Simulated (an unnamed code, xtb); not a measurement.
Saddle height: GFN2-xTB against B3LYP (VWN5) for 8 period-3 main-group species (kcal/mol; each level at its own relaxed geometries; xtb for GFN2-xTB; the unnamed code for the rest; where no basis is named, def2-TZVP; DFT functionals carry a dispersion term only where D3 is named).

```json
[
 {"species": "CH4Cl2Si (SMILES C[SiH](Cl)Cl), singlet", "quantity": "Cs saddle (; mode on H atoms) above the Cs minimum", "GFN2-xTB": "0.7", "PBE": "1.4", "B3LYP (VWN5)": "1.5", "GFN2-xTB − B3LYP (VWN5)": "-0.8"},
 {"species": "C2H5FSi2 (SMILES FC1=C([SiH3])[SiH2]1), singlet", "quantity": "Cs saddle (; mode on H atoms) above the Cs minimum", "GFN2-xTB": "0.2", "PBE": "0.4", "B3LYP (VWN5)": "0.5", "GFN2-xTB − B3LYP (VWN5)": "-0.3"},
 {"species": "disilylmethane (SMILES [SiH3]C[SiH3]), singlet", "quantity": "Cs saddle (; mode on H atoms) above the C2v minimum", "GFN2-xTB": "1.1", "PBE": "1.0", "B3LYP (VWN5)": "1.1", "GFN2-xTB − B3LYP (VWN5)": "0.0"},
 {"species": "C2H5FSi (SMILES C=C(F)[SiH3]), singlet", "quantity": "Cs saddle (; mode on H atoms) above the Cs minimum", "GFN2-xTB": "0.5", "PBE": "1.7", "B3LYP (VWN5)": "1.8", "GFN2-xTB − B3LYP (VWN5)": "-1.3"},
 {"species": "SiF4, singlet", "quantity": "D4h saddle (square planar; mode on F atoms) above the Td minimum", "GFN2-xTB": "28.9", "PBE": "58.9", "B3LYP (VWN5)": "63.1", "GFN2-xTB − B3LYP (VWN5)": "-34.2"},
 {"species": "one isomer of CH8Si3 (connectivity not specified), singlet", "quantity": "Cs saddle (; mode on H atoms) above the C2v minimum", "GFN2-xTB": "0.4", "PBE": "1.5", "B3LYP (VWN5)": "1.5", "GFN2-xTB − B3LYP (VWN5)": "-1.1"},
 {"species": "CH(SiH3)3, singlet", "quantity": "Cs saddle (tetrahedral; mode on H atoms) above the C3 minimum", "GFN2-xTB": "1.4", "PBE": "0.7", "B3LYP (VWN5)": "0.7", "GFN2-xTB − B3LYP (VWN5)": "+0.7"},
 {"species": "CH4F2Si (SMILES C[SiH](F)F), singlet", "quantity": "Cs saddle (; mode on H atoms) above the Cs minimum", "GFN2-xTB": "0.4", "PBE": "1.1", "B3LYP (VWN5)": "1.1", "GFN2-xTB − B3LYP (VWN5)": "-0.7"}
]
```

Over these rows GFN2-xTB lies above B3LYP (VWN5) in 1 and below it in 6. Mean signed difference -4.71 kcal/mol (median -0.77), mean absolute 4.89 kcal/mol. Range: -34.2 (SiF4, singlet) to +0.7 (CH(SiH3)3, singlet); nearest: disilylmethane (SMILES [SiH3]C[SiH3]), singlet.

Energies are electronic, between relaxed structures, without zero-point terms. B3LYP (VWN5) is itself an approximate functional, so these are differences between two approximations. How the rows were picked: each rests on the lowest structure that B3LYP (VWN5) found for a species, and only if it has the bonds drawn (isomer and cluster sets apart). 16 such values of this class stand on points that pass the checks (modes over 15 cm⁻¹, clear bonding, no singlet with degenerate open orbitals and, where defined, T1 under 0.022 for singlets or 0.03 for open shells and <S²> within 0.1 of the pure value); species with a large T1 in CCSD(T) are not taken. For 8 of them GFN2-xTB reaches like points (same bonds, angles within 12°, torsions within 30°, angle sums at three-coordinate atoms within 8°) that pass too; the other 8 are left out, so the spread may be understated. All of them are shown. Differences are taken before rounding.
